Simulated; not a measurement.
Z-matrix (Å, degrees):
```
C
C 1 1.419
N 1 1.468 2 51.7
F 1 1.361 2 119.3 3 101.6
H 1 1.084 2 126.3 3 -102.2
H 2 1.082 1 154.7 3 -174.9
```

Total charge 0; spin multiplicity 1.

Problem. List the PBE/def2-TZVPP orbital energies in eV. (Estimate.)

Solution. The program gave: Occupied: -660.08, -381.61, -272.16, -270.97, -30.45, -25.84, -16.12, -15.16, -13.23, -12.90, -11.05, -9.67, -8.95, -8.55, -6.72. Lowest empty: -2.28, 0.85, 1.42, 2.08, 2.42, 2.61, 3.99, 4.65.
